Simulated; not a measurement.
Job for the program: R-CCSD(T)/def2-SVPD on CH6Si (SMILES C[SiH3]) with ghost functions, monomers drawn apart or pushed together.

Input:
```yaml
crystal:
  periodic: [false, false, false]
  atoms:
    - {symbol: C, position_ang: [-1.36737685, 0.39608035, 5.17950896]}
    - {symbol: Si, position_ang: [0.38380579, -0.00414491, 5.72220097]}
    - {symbol: H, position_ang: [-1.52996850, 1.47500795, 5.15464356]}
    - {symbol: H, position_ang: [-2.09263658, -0.03900816, 5.86965528]}
    - {symbol: H, position_ang: [-1.57534640, 0.00018355, 4.18441475]}
    - {symbol: H, position_ang: [1.37379744, 0.65142945, 4.83511219]}
    - {symbol: H, position_ang: [0.62075767, -1.46753153, 5.68607239]}
    - {symbol: H, position_ang: [0.61381653, 0.47255924, 7.10822121]}
basis:
  gaussian:
    orbitals: def2-SVPD
    ghost_atoms:
      - {symbol: Ge, position_ang: [0.18697764, -0.15005688, 0.20538804]}
      - {symbol: H, position_ang: [0.70287154, -1.19526948, 1.20462870]}
      - {symbol: H, position_ang: [0.86880589, -0.35826398, -1.15466851]}
      - {symbol: H, position_ang: [0.49694520, 1.25767441, 0.73187328]}
      - {symbol: H, position_ang: [-1.33266865, -0.31165876, 0.04504240]}
magnetization: {spin_polarized: false}
correlation: {method: ccsd_t, electrons: outside_noble_gas}
scf: {lower_state_search: off}
```

It printed:

```
Functional definition: HF
[...]
these checks for a lower state are left out or cut short: stability, starts, cluster_reference, orbital_swaps, neighbouring_geometries, increment
integrals: 0.47 GiB planned
1450 factors; integrals over basis functions are off by at most 1.1e-3 eV
mean field: 0.37 GiB planned
mean field evaluation 1: about -8983.1745 eV, gradient 2.1e1 eV
mean field evaluation 2: about -8983.1752 eV, gradient 2.1e1 eV
mean field evaluation 4: about -8984.5323 eV, gradient 2.1e0 eV
mean field evaluation 8: about -8984.5522 eV, gradient 3.0e-4 eV
mean field -8984.55219964 eV, -330.1762033887 hartree, gradient 1.3e-6 eV, S^2 0.000000; 0 other end points of the search recorded, 0 dependent functions left out
6 core orbitals not correlated
reference -8984.55219964 eV, -330.1762033887 hartree; 7, 7 occupied and 149, 149 virtual orbitals, 1450 factors
second order -7.34206890 eV of doubles, -0.00000000 eV of singles
coupled cluster: 1.30 GiB planned
cycle   1  -8.18660766 eV  change   -8.4e-1 eV  update   6.5e-2
cycle   2  -8.48345144 eV  change   -3.0e-1 eV  update   2.0e-2
cycle   3  -8.50288899 eV  change   -1.9e-2 eV  update   5.3e-3
cycle   4  -8.50171237 eV  change    1.2e-3 eV  update   1.8e-3
cycle   5  -8.50134061 eV  change    3.7e-4 eV  update   5.0e-4
cycle   6  -8.50128912 eV  change    5.1e-5 eV  update   1.5e-4
cycle   7  -8.50129790 eV  change   -8.8e-6 eV  update   4.0e-5
cycle   8  -8.50130083 eV  change   -2.9e-6 eV  update   1.3e-5
perturbative correction -0.22749462 eV, -0.0083602732 hartree
Total energy: -8993.28099510 eV, -330.4969807050 hartree
Checks for a lower state left out: stability, starts, cluster_reference, orbital_swaps, neighbouring_geometries, increment
```

Self-consistency was reached.

Cost: roughly 17 core-seconds.
